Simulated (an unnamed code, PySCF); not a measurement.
Wanted: the gas-phase enthalpy of formation of C=C[SiH2]COC [ethenyl(methoxymethyl)silane] at 298 K. Reaction (SMILES): C=C[SiH2]COC + 2 C (CH4) + O (H2O) + [SiH4] (SiH4) -> C=C (C2H4) + 2 CO (CH4O) + 2 C[SiH3]; bond separation energy.

Structures are relaxed separately at B3LYP-D3(BJ)/def2-TZVP in the unnamed code, one conformer each, not searched for the lowest. Correlated levels leave the core frozen unless marked. Open shells are spin-unrestricted. No spin-orbit coupling. No relativistic terms. CBS marks a two-point X^-3 extrapolation of the correlation energy; Hartree-Fock from the larger set. [CCSD(T)-MP2]/basis is that difference in the basis named. Thermal terms are rigid-rotor harmonic-oscillator values from B3LYP-D3(BJ) frequencies (unnamed code or PySCF) at 298.15 K and 1 atm. 1 Eh = 627.5095 kcal/mol. PBE is always shown; the other two functionals were drawn at random. The atomisation route leaves out scalar relativity and anharmonic zero-point terms, the atoms' spin-orbit terms, and in the frozen-core level the core correlation. Atomic data: G2/97 table in ASE, which holds older values for B and Si.

Tabulated enthalpies of formation of the partners: C (CH4) -17.8 kcal/mol, ATcT 1.112; C=C (C2H4) 12.6 kcal/mol, ATcT 1.112; CO (CH4O) -48.0 kcal/mol, ATcT 1.112; C[SiH3] -7.0 kcal/mol, G2/97 table; O (H2O) -57.8 kcal/mol, ATcT 1.112; [SiH4] (SiH4) 8.2 kcal/mol, G2/97 table. G2/97 and CRC values are older and not checked against later work.

```json
[
 {"level": "PBE/def2-TZVPD (unnamed code)", "computed ΔH of the reaction (kcal/mol)": "4.9", "ΔHf by atomisation and measured atoms (kcal/mol)": "-34.1"},
 {"level": "B3LYP-D3(BJ)/def2-TZVPD (unnamed code + dftd3)", "computed ΔH of the reaction (kcal/mol)": "6.6", "ΔHf by atomisation and measured atoms (kcal/mol)": "-19.5"},
 {"level": "wB97M-V/def2-TZVPD (unnamed code)", "computed ΔH of the reaction (kcal/mol)": "5.9", "ΔHf by atomisation and measured atoms (kcal/mol)": "-19.5"},
 {"level": "RI-MP2/CBS(cc-pV(T+d)Z,cc-pV(Q+d)Z)+[CCSD(T)-MP2]/cc-pV(T+d)Z (unnamed code)", "computed ΔH of the reaction (kcal/mol)": "6.7", "ΔHf by atomisation and measured atoms (kcal/mol)": "-18.9"}
]
```

Q: Derive ΔHf from the reaction at each level, and compare how far the levels part by the two routes.

A: 
The partners sum to -12.2 kcal/mol (products minus other reactants), so ΔHf = (-12.2 - ΔH):
- PBE/def2-TZVPD: -17.1
- B3LYP-D3(BJ)/def2-TZVPD: -18.8
- wB97M-V/def2-TZVPD: -18.1
- RI-MP2/CBS(cc-pV(T+d)Z,cc-pV(Q+d)Z)+[CCSD(T)-MP2]/cc-pV(T+d)Z: -18.9
All levels span 1.8 kcal/mol by the reaction and 15.2 by atomisation; without PBE they span 0.8 and 0.6. The target has no sound value in the tables used.
